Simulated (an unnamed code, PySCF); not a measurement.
This PySCF input computes a PBE/def2-TZVPD energy:

```python
from pyscf import gto, scf, dft

mol = gto.M(
    atom='''
    F    -1.12968485   -0.21998396    0.01408414
    C    -0.02344835    0.49606341    0.02044072
    F     1.14531708   -0.11072499   -0.02771129
    ''',
    basis='def2-tzvpd',
    charge=0,
    spin=2,
    verbose=4,
)

mf = dft.UKS(mol, xc='pbe').density_fit(auxbasis='def2-universal-jkfit')
mf.grids.level = 3
mf.conv_tol = 1e-9
mf.max_cycle = 100
mf.max_memory = 1500
mf.kernel()
if not mf.converged:
    mf = mf.newton()
    mf.kernel(mf.make_rdm1())
for _ in range(2):
    mo, _, stable, _ = mf.stability(return_status=True)
    if stable:
        break
    mf.kernel(mf.make_rdm1(mo, mf.mo_occ))
mf.analyze()
```

Task: Write an input for the same energy in the unnamed code and say what it gives.

Result: 
Unnamed-code input:
```yaml
crystal:
  periodic: [false, false, false]
  atoms:
    - {symbol: F, position_ang: [-1.12968485, -0.21998396, 0.01408414]}
    - {symbol: C, position_ang: [-0.02344835, 0.49606341, 0.02044072]}
    - {symbol: F, position_ang: [1.14531708, -0.11072499, -0.02771129]}
basis:
  gaussian:
    orbitals: def2-TZVPD
hamiltonian:
  xc: {name: PBE}
magnetization: {spin_polarized: true, initial_magnetization: 2}
output: {forces: true}
```
It gives -237.49548 Eh, and PySCF -237.49553 Eh, a difference of 0.05 mEh, from the treatment of integrals and grids.

This is an excited triplet: at this geometry the singlet lies 2.05 eV lower at RI-MP2/CBS(aug-cc-pVTZ,aug-cc-pVQZ)+[CCSD(T)-MP2]/aug-cc-pVTZ.
